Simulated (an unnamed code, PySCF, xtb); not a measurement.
Protons, H atoms and electrons added to or taken from FC(F)F. Isolated molecules, 0 K electronic values unless said otherwise. Strings in code marks are SMILES.

Quantity: gas-phase deprotonation enthalpy at 298 K, in kJ/mol. Thermal and zero-point terms are GFN2-xTB rigid-rotor harmonic values (xtb). Levels without diffuse functions put anions too high.

Level 1: B3LYP/3-21G // PBE-D3(BJ)/def2-TZVPD (PySCF)
Level 2: B3LYP/6-31G* // PBE-D3(BJ)/def2-TZVPD (PySCF)
Level 3: PBE/6-31G* // PBE-D3(BJ)/def2-TZVPD (PySCF)
Level 4: HF/aug-cc-pVTZ // PBE-D3(BJ)/def2-TZVPD (unnamed code)

| species | level 2 | level 3 | level 4 |
|---|---|---|---|
| proton removed from C2: `F[C-](F)F` | 1687.9 | 1689.3 | 1635.2 |

Q: What does level 1 give for each?

A: 
- proton removed from C2: `F[C-](F)F`: 1683.0
